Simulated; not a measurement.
Energy of 2H-SiC less that of 3C-SiC, by level of theory

No measured value is used here.

| level (code) | value (meV/atom) |
|---|---|
| LDA | 2 |
| PBE | 3 |
| PBEsol | 2 |
| PBE-D3(BJ) | 3 |
| rVV10 | 6 |
| r²SCAN-D4 | 4 |
| r²SCAN+rVV10 | 4 |
| HSE06 | 2 |
| PBE0 | 2 |

Values are at the level's own equilibrium cell; PBE0 at the r²SCAN cell. The program's density-functional and Hartree–Fock values are scalar-relativistic unless marked +SOC, with PAW data made under PBE.

The program is a first-principles code.
